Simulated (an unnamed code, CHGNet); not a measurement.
# How the lattice parameter c of K3Sb (P6₃/mmc, No. 194) moves with the method

No measured value is used here.

| level (code) | value (Å) |
|---|---|
| CHGNet 0.3.0 (CHGNet) | 10.955 |
| LDA (unnamed code) | 10.426 |
| PBE (unnamed code) | 10.873 |
| PBEsol (unnamed code) | 10.677 |
| PBE-D3(BJ) (unnamed code) | 10.628 |
| PBE-D4 (unnamed code) | 10.761 |
| r²SCAN (unnamed code) | 10.762 |
| r²SCAN-D4 (unnamed code) | 10.722 |
| r²SCAN+rVV10 (unnamed code) | 10.685 |

The unnamed code's density-functional and Hartree–Fock values are scalar-relativistic unless marked +SOC, with PAW data made under PBE.

Machine-learned potentials (CHGNet 0.3.0) are trained on DFT data, which may include these solids.

The unnamed code is a quantum-chemistry and plane-wave program.
